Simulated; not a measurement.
A run for the program: R-wB97X-V/def2-TZVPPD on SiH4 (SMILES [SiH4]) with ghost functions, monomers drawn apart or pushed together. Files ending in .json are basis or fitting sets from the Basis Set Exchange.

Input:
```yaml
crystal:
  periodic: [false, false, false]
  atoms:
    - {symbol: Si, position_ang: [0.01753434, -0.16762224, -0.10150452]}
    - {symbol: H, position_ang: [1.06879216, 0.87345654, -0.08739598]}
    - {symbol: H, position_ang: [-1.07625700, 0.22539958, 0.81558087]}
    - {symbol: H, position_ang: [0.58978556, -1.45799786, 0.34195421]}
    - {symbol: H, position_ang: [-0.52126322, -0.30918478, -1.47336801]}
basis:
  gaussian:
    orbitals: def2-TZVPPD.json
    ghost_atoms:
      - {symbol: Si, position_ang: [-0.03111075, 0.30059193, 5.50370941]}
      - {symbol: H, position_ang: [-0.83744677, -0.91587389, 5.26070244]}
      - {symbol: H, position_ang: [1.10419041, 0.33455086, 4.55408501]}
      - {symbol: H, position_ang: [0.49031705, 0.28128404, 6.88938007]}
      - {symbol: H, position_ang: [-0.87196573, 1.50223220, 5.30762141]}
hamiltonian:
  xc: {name: wB97X-V}
scf: {lower_state_search: off}
```

The log:

```
WARN dft: RAYON_NUM_THREADS=1 ignored (pool sized by the plan → 1); use --threads N
Functional definition: wB97X-V
these checks for a lower state are left out or cut short: stability, starts, cluster_reference, orbital_swaps, neighbouring_geometries, increment
integrals: 0.17 GiB planned
1061 factors; their error is unknown
integrals: 0.20 GiB planned
338 factors; integrals over basis functions are off by at most 3.5e-5 eV
mean field: 1.23 GiB planned
mean field evaluation 1: about -7941.1998 eV, gradient 5.9e0 eV
mean field evaluation 2: about -7941.3616 eV, gradient 1.4e0 eV
mean field evaluation 4: about -7941.3792 eV, gradient 2.6e-1 eV
mean field evaluation 8: about -7941.3839 eV, gradient 4.2e-3 eV
mean field -7941.38394313 eV, -291.8404770466 hartree, gradient 9.3e-6 eV, S^2 0.000000; 0 other end points of the search recorded, 0 dependent functions left out
reference -7941.38394132 eV, -291.8404769802 hartree; 9, 9 occupied and 223, 223 virtual orbitals, 1061 factors
Total energy: -7941.38394132 eV, -291.8404769802 hartree
Checks for a lower state left out: stability, starts, cluster_reference, orbital_swaps, neighbouring_geometries, increment
```

The calculation finished and met its thresholds.

Cost: about 7 core-seconds (a rough figure).
